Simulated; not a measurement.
A run for the program: U-wB97X-V/cc-pV(T+d)Z on ClHO (SMILES OCl), a point of a bond scan (R = 3.403 Å). Files ending in .json are basis or fitting sets from the Basis Set Exchange.

Input:
```yaml
crystal:
  periodic: [false, false, false]
  atoms:
    - {symbol: O, position_ang: [-1.01727942, 0.43040476, 0.00000000]}
    - {symbol: Cl, position_ang: [2.15866294, -0.79202726, 0.00000000]}
    - {symbol: H, position_ang: [-1.56352451, -0.36944682, 0.00000000]}
basis:
  gaussian:
    orbitals: cc-pV_T+d_Z.json
hamiltonian:
  xc: {name: wB97X-V}
magnetization: {spin_polarized: true, initial_magnetization: 0}
```

It printed:

```
WARN dft: RAYON_NUM_THREADS=1 ignored (pool sized by the plan → 1); use --threads N
Functional definition: wB97X-V
integrals: 0.02 GiB planned
549 factors; their error is unknown
integrals: 0.05 GiB planned
88 factors; integrals over basis functions are off by at most 8.8e-5 eV
mean field: 0.30 GiB planned
mean field evaluation 1: about -14566.6504 eV, gradient 4.4e1 eV
mean field evaluation 2: about -14545.1713 eV, gradient 8.1e1 eV
mean field evaluation 4: about -14577.6073 eV, gradient 2.2e0 eV
mean field evaluation 8: about -14577.6269 eV, gradient 5.7e-2 eV
mean field evaluation 16: about -14577.6277 eV, gradient 1.1e-3 eV
mean field evaluation 32: about -14580.4578 eV, gradient 1.1e-1 eV
mean field evaluation 64: about -14579.1948 eV, gradient 4.5e0 eV
mean field evaluation 96: about -14580.4598 eV, gradient 3.3e-2 eV
mean field evaluation 128: about -14580.1326 eV, gradient 9.3e0 eV
mean field -14580.48478216 eV, -535.8229327368 hartree, gradient 6.1e-6 eV, S^2 1.004854; 10 other end points of the search recorded, 0 dependent functions left out
reference -14580.48478114 eV, -535.8229326992 hartree; 13, 13 occupied and 70, 70 virtual orbitals, 549 factors
Total energy: -14580.48478114 eV, -535.8229326992 hartree
```

The run converged. Its determinant has ⟨S²⟩ = 1.00, a mixture of spin states.

Cost: about 30 core-seconds (a rough figure).
